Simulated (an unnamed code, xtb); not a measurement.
**C3H2F+: which of two isomers lies lower**

Structure X is `[CH+]=C=CF`, a singlet and structure Y is `Fc1c[cH+]1`, a singlet. Both are isolated ions in the gas phase, relaxed with B3LYP/6-31G*.

Runs give these differences E(Y) − E(X): GFN2-xTB −23.9 kJ/mol; HF/STO-3G −99.0 kJ/mol (at GFN2-xTB geometries); r2SCAN-D4/def2-SVP −78.5 kJ/mol (at GFN2-xTB geometries).

Task: Estimate E(Y) − E(X) at the level CCSD(T)/def2-TZVPP.

Result: Calculated at CCSD(T)/def2-TZVPP: E(Y) − E(X) = −68.4 kJ/mol, so structure Y lies lower.

How the difference moves with the method:

| level | geometry | E(Y) − E(X) (kJ/mol) | departure from the last row (kJ/mol) | job, with rough time for the two |
| --- | --- | --- | --- | --- |
| GFN2-xTB | GFN2-xTB | −23.9 | +44.5 | optimisation |
| HF/STO-3G | GFN2-xTB | −99.0 | −30.6 | single point, 0.36 s |
| r2SCAN-D4/def2-SVP | GFN2-xTB | −78.5 | −10.1 | single point, 3.8 s |
| B3LYP/6-31G* | B3LYP/6-31G* | −66.9 | +1.6 | optimisation, 23 s |
| HF/def2-TZVPP | B3LYP/6-31G* | −102.6 | −34.2 | part of the CCSD(T) run |
| MP2/def2-TZVPP | B3LYP/6-31G* | −74.8 | −6.4 | part of the CCSD(T) run |
| CCSD(T)/def2-TZVPP | B3LYP/6-31G* | −68.4 |  | single point, 74 s |

As drawn, Y has 3 C∷C in place of 2 C=C (∷ is an aromatic bond). Structure X has no ring, Y a 3-membered ring (with an aromatic ring).

The levels shown agree on the order. The largest departure from CCSD(T)/def2-TZVPP is that of GFN2-xTB, 44.5 kJ/mol.

With harmonic frequencies from B3LYP/6-31G* (ideal gas, rigid rotor, one conformer each, 298.15 K, 1 atm): on the last row, ΔE + ΔZPE = −65.2, ΔH = −67.0, ΔG = −61.8 kJ/mol.

The T1 diagnostic of structure X is large, so the coupled-cluster value is less sure. The correlated steps freeze 4 core orbitals. Codes used: unnamed code, xtb 6.7.1; the last row on 1 thread of Intel(R) Xeon(R) Platinum 8259CL CPU @ 2.50GHz (Skylake/Cascade Lake) on a shared host.
